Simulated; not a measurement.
Input:

Input:
```yaml
crystal:
  periodic: [false, false, false]
  atoms:
    - {symbol: C, position_ang: [0.69119723, -0.01856736, -0.29104200]}
    - {symbol: N, position_ang: [-0.41966590, 0.06230728, 0.28767439]}
    - {symbol: H, position_ang: [-1.20952209, -0.32474676, -0.26746878]}
basis:
  gaussian:
    orbitals: def2-TZVP
hamiltonian:
  xc: b3lyp
  dispersion: d3bj
magnetization: {spin_polarized: true, initial_magnetization: 2}
phonons: {temperatures: {t_min: 298.15, t_max: 298.15, t_step: 100}}
```

Task: Predict the final energy.

Result: -93.27533 Eh (B3LYP-D3(BJ)/def2-TZVP). This is bent HNC in its triplet state (unrestricted, ⟨S²⟩ = 2.01), an excited state: the ground state of HNC is a linear singlet. The basis has 68 functions.
